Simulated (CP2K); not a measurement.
**GFN2-xTB run of CH3AlF (SMILES [CH3][Al][F])**

Aim: the energy difference between two shapes of CH3AlF at GFN2-xTB, from 2 runs. 

The results are computed with CP2K 2026.2.

3 further runs of the same task are left out: 3 set aside as unsound or not needed.

**1. The structure to begin with**

CH3AlF: 6 atoms, total charge 0, spin state doublet. As SMILES, `[CH3][Al][F]`. Geometry: a GFN2-xTB relaxation, a rough one for these elements and not checked as a minimum.

Bond lengths: C1–Al2 2.027 Å, Al2–F3 1.665 Å, C1–H4 1.093 Å, C1–H5 1.093 Å, C1–H6 1.093 Å. Angles: C1–Al2–F3 125.5°, Al2–C1–H4 110.8°, Al2–C1–H5 112.6°, Al2–C1–H6 110.9°, H4–C1–H5 107.6°, H4–C1–H6 107.1°, H5–C1–H6 107.5°.

**2. Energy and gradient at GFN2-xTB**

molecule.xyz reads:

```xyz
6

C     -0.447400     0.431510    -0.260850
Al     1.304090    -0.516000     0.115470
F      1.508120    -1.788730     1.169650
H     -0.372990     1.495600    -0.022560
H     -1.279610     0.021500     0.316950
H     -0.712200     0.356120    -1.318660
```

run.py reads:

```python
import numpy as np
from ase.io import read
from ase.calculators.cp2k import CP2K

atoms = read("molecule.xyz")
atoms.set_cell([10.8, 11.3, 10.5])
atoms.center()
inp = """
&FORCE_EVAL
  METHOD QS
  &DFT
    MULTIPLICITY 2
    SPIN_POLARIZED T
    &QS
      METHOD XTB
      EPS_DEFAULT 1.0E-10
      &XTB
        GFN_TYPE TBLITE
        &TBLITE
          METHOD GFN2
        &END TBLITE
        CHECK_ATOMIC_CHARGES F
      &END XTB
    &END QS
    &POISSON
      PERIODIC NONE
      POISSON_SOLVER ANALYTIC
    &END POISSON
    &SCF
      SCF_GUESS ATOMIC
      EPS_SCF 1.0E-07
      MAX_SCF 150
      ADDED_MOS 8
      &DIAGONALIZATION
        ALGORITHM STANDARD
      &END DIAGONALIZATION
      &MIXING
        METHOD DIRECT_P_MIXING
        ALPHA 0.4
      &END MIXING
      &SMEAR ON
        METHOD FERMI_DIRAC
        ELECTRONIC_TEMPERATURE [K] 300
      &END SMEAR
    &END SCF
    &PRINT
      &MOMENTS
        PERIODIC F
        REFERENCE COM
        MAX_MOMENT 1
      &END MOMENTS
      &MO ON
        ENERGIES T
        OCCUPATION_NUMBERS T
        NDIGITS 6
        &EACH
          QS_SCF 0
        &END EACH
        ADD_LAST NUMERIC
      &END MO
      &HIRSHFELD OFF
      &END HIRSHFELD
    &END PRINT
  &END DFT
  &SUBSYS
  &END SUBSYS
&END FORCE_EVAL
"""
cp2k = CP2K(command="cp2k.psmp -s", label="molecule", inp=inp, basis_set=None, basis_set_file=None, potential_file=None, pseudo_potential=None, xc=None, cutoff=None, max_scf=None, charge=None, uks=False,
            force_eval_method=None, print_level="LOW", poisson_solver=None, stress_tensor=False)
atoms.calc = cp2k
print("E / eV:", round(atoms.get_potential_energy(), 6))
forces = atoms.get_forces()
print(np.array2string(forces, precision=5, suppress_small=True))
print("largest force / (eV/A): %.4f" % np.linalg.norm(forces, axis=1).max())
```

On the command line:

```bash
OMP_NUM_THREADS=1 python run.py
```

Standard output:

```text
E / eV: -258.265149
[[ 0.01823 -0.01515  0.00526]
 [-0.00546  0.01546 -0.0123 ]
 [-0.00627 -0.00341  0.00443]
 [-0.00365 -0.00174  0.00142]
 [-0.00166  0.00533 -0.00263]
 [-0.00119 -0.00049  0.00381]]
largest force / (eV/A): 0.0243
```

molecule.out (excerpt; [...] marks lines left out):

```text
CP2K| version string:                                       CP2K version 2026.2
[...]
 GLOBAL| Method name                                                        CP2K
[...]
 GLOBAL| Run type                                                   ENERGY_FORCE
[...]
 *** WARNING in qs_kind_types.F:2330 :: Information provided in the input ***
 *** file regarding BASIS for KIND <C> will be ignored!                   ***
 *** WARNING in qs_kind_types.F:2330 :: Information provided in the input ***
 *** file regarding BASIS for KIND <Al> will be ignored!                  ***
 *** WARNING in qs_kind_types.F:2330 :: Information provided in the input ***
 *** file regarding BASIS for KIND <F> will be ignored!                   ***
 *** WARNING in qs_kind_types.F:2330 :: Information provided in the input ***
 *** file regarding BASIS for KIND <H> will be ignored!                   ***
[...]
                             - Atoms:                                          6
[...]
                             - Spherical basis functions:                     20
[...]
 Number of electrons:                                                          9
[...]
  *** SCF run converged in    18 steps ***
[...]
  Fermi energy:                                                -0.30260673225349
[...]
 TB_DIPOLE| Moment [Debye]          0.00707572       1.53634559      -1.33691078
 TB_DIPOLE| Derivative [a.u.]       0.00000000       0.00000000       0.00000000
[...]
 ENERGY| Total FORCE_EVAL ( QS ) energy [hartree]             -9.491069992421911
[...]
```

Run time: 1.8 s. Hardware: 1 thread of AMD EPYC 7R43 (Zen 3), shared host; peak memory 0.18 GiB.

**3. The distorted shape**

molecule.xyz reads:

```xyz
6

C     -0.448341     0.438097    -0.283116
Al     1.224189    -0.533292     0.163747
F      1.559000    -1.762134     1.209517
H     -0.411233     1.550874     0.033892
H     -1.204459     0.082680     0.278016
H     -0.776116     0.303749    -1.257386
```

cp2k_ase.py reads:

```python
import numpy as np
from ase.io import read
from ase.calculators.cp2k import CP2K

atoms = read("molecule.xyz")
atoms.set_cell([10.8, 11.3, 10.5])
atoms.center()
inp = """
&FORCE_EVAL
  METHOD QS
  &DFT
    MULTIPLICITY 2
    SPIN_POLARIZED T
    &QS
      METHOD XTB
      EPS_DEFAULT 1.0E-10
      &XTB
        GFN_TYPE TBLITE
        &TBLITE
          METHOD GFN2
        &END TBLITE
        CHECK_ATOMIC_CHARGES F
      &END XTB
    &END QS
    &POISSON
      PERIODIC NONE
      POISSON_SOLVER ANALYTIC
    &END POISSON
    &SCF
      SCF_GUESS ATOMIC
      EPS_SCF 1.0E-07
      MAX_SCF 150
      ADDED_MOS 8
      &DIAGONALIZATION
        ALGORITHM STANDARD
      &END DIAGONALIZATION
      &MIXING
        METHOD DIRECT_P_MIXING
        ALPHA 0.4
      &END MIXING
      &SMEAR ON
        METHOD FERMI_DIRAC
        ELECTRONIC_TEMPERATURE [K] 300
      &END SMEAR
    &END SCF
    &PRINT
      &MOMENTS
        PERIODIC F
        REFERENCE COM
        MAX_MOMENT 1
      &END MOMENTS
      &MO ON
        ENERGIES T
        OCCUPATION_NUMBERS T
        NDIGITS 6
        &EACH
          QS_SCF 0
        &END EACH
        ADD_LAST NUMERIC
      &END MO
      &HIRSHFELD OFF
      &END HIRSHFELD
    &END PRINT
  &END DFT
  &SUBSYS
  &END SUBSYS
&END FORCE_EVAL
"""
calc = CP2K(command="cp2k.psmp -s", label="mol", inp=inp, basis_set=None, basis_set_file=None, potential_file=None, pseudo_potential=None, xc=None, cutoff=None, max_scf=None, charge=None, uks=False,
            force_eval_method=None, print_level="LOW", poisson_solver=None, stress_tensor=False)
atoms.calc = calc
e = atoms.get_potential_energy()
f = atoms.get_forces()
print(f"energy = {e:.6f} eV")
print("forces (eV/angstrom):")
for s, v in zip(atoms.get_chemical_symbols(), f):
    print(f"{s:2s} {v[0]:10.5f} {v[1]:10.5f} {v[2]:10.5f}")
```

On the command line:

```bash
OMP_NUM_THREADS=1 python cp2k_ase.py
```

Standard output:

```text
energy = -257.928160 eV
forces (eV/angstrom):
C     2.27067    2.67602    0.67779
Al    0.56214    0.24354   -0.35488
F     0.00769   -0.39059    0.36654
H     0.15089   -1.30628   -0.86357
H    -2.69478   -1.46376    2.25460
H    -0.29661    0.24107   -2.08048
```

mol.out (excerpt; [...] marks lines left out):

```text
CP2K| version string:                                       CP2K version 2026.2
[...]
 GLOBAL| Method name                                                        CP2K
[...]
 GLOBAL| Run type                                                   ENERGY_FORCE
[...]
 *** WARNING in qs_kind_types.F:2330 :: Information provided in the input ***
 *** file regarding BASIS for KIND <C> will be ignored!                   ***
 *** WARNING in qs_kind_types.F:2330 :: Information provided in the input ***
 *** file regarding BASIS for KIND <Al> will be ignored!                  ***
 *** WARNING in qs_kind_types.F:2330 :: Information provided in the input ***
 *** file regarding BASIS for KIND <F> will be ignored!                   ***
 *** WARNING in qs_kind_types.F:2330 :: Information provided in the input ***
 *** file regarding BASIS for KIND <H> will be ignored!                   ***
[...]
                             - Atoms:                                          6
[...]
                             - Spherical basis functions:                     20
[...]
 Number of electrons:                                                          9
[...]
  *** SCF run converged in    18 steps ***
[...]
  Fermi energy:                                                -0.29319917368492
[...]
 TB_DIPOLE| Moment [Debye]         -0.18975429       1.34145024      -1.26168084
 TB_DIPOLE| Derivative [a.u.]       0.00000000       0.00000000       0.00000000
[...]
 ENERGY| Total FORCE_EVAL ( QS ) energy [hartree]             -9.478685895804571
[...]
```

Wall time 1.9 s (1 thread of AMD EPYC 7R43 (Zen 3), shared host); peak memory 0.18 GiB.

**4. Outcome**

Level: GFN2-xTB.

| quantity | value |
| --- | --- |
| first shape: total energy | -9.49107 Eh |
| first shape: dipole moment (from atomic charges alone) | 2.04 D |
| first shape: HOMO energy (highest over α and β) | -8.49 eV |
| first shape: LUMO energy (lowest over α and β) | -7.98 eV |
| distorted shape: total energy | -9.47869 Eh |
| distorted shape: dipole moment (from atomic charges alone) | 1.85 D |
| distorted shape: HOMO energy (highest over α and β) | -8.23 eV |
| distorted shape: LUMO energy (lowest over α and β) | -7.73 eV |
| energy change with the atoms displaced | 0.337 eV |

**Reading.** With the atoms displaced the energy rises by 0.34 eV (7.8 kcal/mol). The dipole (first shape) comes from point charges on the atoms alone, without atomic dipoles, so it is partial. The dipole (distorted shape) comes from point charges on the atoms alone, without atomic dipoles, so it is partial.
